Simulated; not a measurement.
Problem. Name a neutral molecule of C, N and H with HOMO–LUMO gap (PBE/def2-TZVPP) between 3.70 and 4.00 eV and HOMO energy (PBE/def2-TZVPP) between -8.05 and -7.75 eV (PBE0-D4/def2-TZVP geometry).

Solution. `N#C/C=C/C#N` (3.80 eV, -7.84 eV). Other molecules can fit too; these were computed, each in one conformer that needn't be the lowest.

Wall time of a run on this molecule: PBE0-D4/def2-TZVP vibrational analysis, 84 s. It ran on 4 threads of Arm Neoverse V1. Shared host; development build.
